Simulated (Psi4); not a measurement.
# [AlH3]− (SMILES [AlH3-]) at UHF/pcseg-3 (density fitting, stability analysis check)

What is the energy change on altering one bond length of [AlH3]− at UHF/pcseg-3 (density fitting, stability analysis check)? 

Program for the calculation: Psi4 1.11.

2 further runs of the same task are left out: 1 that didn't finish, 1 set aside as unsound or not needed.

## (1) The structure to begin with

[AlH3]−: 4 atoms, total charge -1, spin state doublet. SMILES: `[AlH3-]`. Geometry: a GFN2-xTB relaxation, a rough one for these elements and not checked as a minimum.

Bond lengths: Al1–H2 1.684 Å, Al1–H3 1.685 Å, Al1–H4 1.685 Å. Angles: H2–Al1–H3 101.1°, H2–Al1–H4 101.1°, H3–Al1–H4 101.1°.

## (2) The stability of the SCF solution at UHF/pcseg-3 (density fitting, stability analysis check)

Input file alh3.xyz:

```xyz
4
AlH3
Al    -0.161060     0.455350    -0.307260
H      0.471920     0.754070     1.224440
H     -1.350110    -0.683860     0.050500
H      1.039250    -0.525560    -0.967690
```

Input file run.py:

```python
import psi4

psi4.set_memory(1600000000)
psi4.set_num_threads(1)
psi4.set_output_file('run.log', False)

with open('alh3.xyz') as f:
    atoms = ''.join(f.readlines()[2:])
mol = psi4.geometry('-1 2\n' + atoms + '')

psi4.set_options({
    'basis': 'pcseg-3',
    'reference': 'uhf',
    'stability_analysis': 'check',
})

E = psi4.energy("hf", molecule=mol)
print(f'hf energy: {E:.10f} Eh')
for k, v in sorted(psi4.core.scalar_variables().items()):
    print(f'{k:45s} {v:18.10f}')
```

Started as:

```
$ python run.py
```

run.log:

```text
[...]
  Running in c1 symmetry.
[...]
  Nuclear repulsion =   12.860409124912710
[...]
  Multiplicity = 2
[...]
  Nalpha       = 9
  Nbeta        = 8
[...]
    Number of basis functions: 163
[...]
   @DF-UHF iter   1:  -243.59507076866564   -6.35947e-01   1.09080e-03 DIIS/ADIIS
[...]
   @DF-UHF iter   8:  -243.62898755437027   -9.16247e-08   4.27620e-07 DIIS
[...]
   @S^2 Observed:                7.532236660E-01
[...]
    Orbital Energies [Eh]
    ---------------------
    Alpha Occupied:
       1A    -58.186028     2A     -4.647025     3A     -2.965312
       4A     -2.959940     5A     -2.959938     6A     -0.348775
       7A     -0.189614     8A     -0.189558     9A     -0.073074
    Alpha Virtual:
      10A      0.192419    11A      0.192425    12A      0.206593
      13A      0.250446    14A      0.296498    15A      0.296510
      16A      0.382710    17A      0.382723    18A      0.410808
      19A      0.487681    20A      0.511946    21A      0.511956
      22A      0.559248    23A      0.640819    24A      0.640837
      25A      0.664430    26A      0.718116    27A      0.718126
[...]
  @DF-UHF Final Energy:  -243.62898755437027
   => Energetics <=
    Nuclear Repulsion Energy =             12.8604091249127102
    One-Electron Energy =                -368.0827963267976202
    Two-Electron Energy =                 111.5933996475146159
    Total Energy =                       -243.6289875543702692
  UHF NO Occupations:
  HONO-2 :    7  A 1.9998266
  HONO-1 :    8  A 1.9987378
[...]
 Multipole Moments:
 ------------------------------------------------------------------------------------
     Multipole            Electronic (a.u.)      Nuclear  (a.u.)        Total (a.u.)
 ------------------------------------------------------------------------------------
 L = 1.  Multiply by 2.5417464519 to convert [e a0] to [Debye]
 Dipole X            :         -0.7522809            0.5631659           -0.1891151
 Dipole Y            :          2.1287698           -1.5921867            0.5365831
 Dipole Z            :         -1.4352382            1.0743632           -0.3608749
 Magnitude           :                                                    0.6737333
[...]
```

The script printed:

```text
hf energy: -243.6289875544 Eh
CURRENT ENERGY                                   -243.6289875544
CURRENT REFERENCE ENERGY                         -243.6289875544
DD SOLVATION ENERGY                                 0.0000000000
HF KINETIC ENERGY                                 244.3551816333
HF POTENTIAL ENERGY                              -487.9841691877
HF TOTAL ENERGY                                  -243.6289875544
HF VIRIAL RATIO                                     1.9970281208
NUCLEAR REPULSION ENERGY                           12.8604091249
ONE-ELECTRON ENERGY                              -368.0827963268
PCM POLARIZATION ENERGY                             0.0000000000
PE ENERGY                                           0.0000000000
SCF ITERATION ENERGY                             -243.6289875544
SCF ITERATIONS                                      8.0000000000
SCF TOTAL ENERGY                                 -243.6289875544
TWO-ELECTRON ENERGY                               111.5933996475
```

Wall time 2.2 s (1 thread of INTEL XEON PLATINUM 8581C at 2.30GHz (Emerald Rapids), shared host); peak memory 0.31 GiB.

## (3) The distorted shape, same level

Input file job.json:

```json
{
  "schema_name": "qcschema_input",
  "schema_version": 1,
  "molecule": {
    "schema_name": "qcschema_molecule",
    "schema_version": 2,
    "symbols": ["Al", "H", "H", "H"],
    "geometry": [-1.14168938, 0.46532805, -2.60682806, 0.89179955, 1.42498578, 2.31385626, -3.38866823, -1.68746685, -1.93075964, 1.12656779, -1.3883232, -3.85485988],
    "molecular_charge": -1,
    "molecular_multiplicity": 2
  },
  "driver": "energy",
  "model": {
    "method": "scf",
    "basis": "pcseg-3"
  },
  "keywords": {
    "reference": "uhf",
    "stability_analysis": "check"
  }
}
```

Started as:

```
$ psi4 --qcschema job.json -n 1 --memory 1600MB
```

stdout:

```text
[...]
  Running in c1 symmetry.
[...]
  Nuclear repulsion =   11.066232051060229
[...]
  Multiplicity = 2
[...]
  Nalpha       = 9
  Nbeta        = 8
[...]
    Number of basis functions: 163
[...]
   @DF-UHF iter   1:  -243.53656372537932   -7.17059e-01   8.85288e-04 ADIIS/DIIS
[...]
   @DF-UHF iter  15:  -243.56422778866715   -8.20286e-07   4.32537e-07 DIIS
[...]
   @S^2 Observed:                8.452510980E-01
[...]
    Orbital Energies [Eh]
    ---------------------
    Alpha Occupied:
       1A    -58.254311     2A     -4.712022     3A     -3.028850
       4A     -3.023292     5A     -3.023256     6A     -0.362649
       7A     -0.231641     8A     -0.164171     9A     -0.120723
    Alpha Virtual:
      10A      0.176887    11A      0.187999    12A      0.197683
      13A      0.246459    14A      0.277061    15A      0.278431
      16A      0.328860    17A      0.363547    18A      0.380578
      19A      0.437109    20A      0.480737    21A      0.495722
      22A      0.510583    23A      0.608537    24A      0.620794
      25A      0.625416    26A      0.644980    27A      0.660988
[...]
  @DF-UHF Final Energy:  -243.56422778866715
   => Energetics <=
    Nuclear Repulsion Energy =             11.0662320510602292
    One-Electron Energy =                -363.6934333502011896
    Two-Electron Energy =                 109.0629735104737961
    Total Energy =                       -243.5642277886671536
  UHF NO Occupations:
  HONO-2 :    7  A 1.9985299
  HONO-1 :    8  A 1.9531155
[...]
 Multipole Moments:
 ------------------------------------------------------------------------------------
     Multipole            Electronic (a.u.)      Nuclear  (a.u.)        Total (a.u.)
 ------------------------------------------------------------------------------------
 L = 1.  Multiply by 2.5417464519 to convert [e a0] to [Debye]
 Dipole X            :         -1.9767323            0.9505007           -1.0262316
 Dipole Y            :          1.3868189           -1.4093929           -0.0225740
 Dipole Z            :         -4.4236678            2.0116449           -2.4120229
 Magnitude           :                                                    2.6213575
[...]
```

The result, in JSON:

```text
{
 "driver": "energy",
 "model": {
  "method": "scf",
  "basis": "pcseg-3"
 },
 "success": true,
 "return_result": -243.56422778866715,
 "properties": {
  "calcinfo_nbasis": 163,
  "calcinfo_nmo": 163,
  "calcinfo_nalpha": 9,
  "calcinfo_nbeta": 8,
  "calcinfo_natom": 4,
  "nuclear_repulsion_energy": 11.06623205106023,
  "return_energy": -243.56422778866715,
  "scf_one_electron_energy": -363.6934333502012,
  "scf_two_electron_energy": 109.0629735104738,
  "scf_dipole_moment": [-1.0262315848860009, -0.02257403129328961, -2.4120228706810254],
  "scf_total_energy": -243.56422778866715,
  "scf_iterations": 15
 }
}
```

It took 2 s on 1 thread of INTEL XEON PLATINUM 8581C at 2.30GHz (Emerald Rapids), shared host; peak memory 0.31 GiB.

## (4) Outcome

Level: UHF/pcseg-3 (density fitting, stability analysis check).

| quantity | value |
| --- | --- |
| first shape: total energy | -243.62899 Eh |
| first shape: HOMO energy (highest over α and β) | -1.99 eV |
| first shape: LUMO energy (lowest over α and β) | 4.95 eV |
| first shape: ⟨S²⟩ | 0.753 |
| distorted shape: total energy | -243.56423 Eh |
| distorted shape: HOMO energy (highest over α and β) | -2.18 eV |
| distorted shape: LUMO energy (lowest over α and β) | 4.48 eV |
| distorted shape: ⟨S²⟩ | 0.845 |
| energy change with the Al1–H2 bond stretched from 1.684 to 2.863 Å | 1.762 eV |

**Reading.** With the Al1–H2 bond stretched from 1.684 to 2.863 Å the energy rises by 1.76 eV (41 kcal/mol). The first shape isn't relaxed at this level, so the change isn't measured from a minimum.
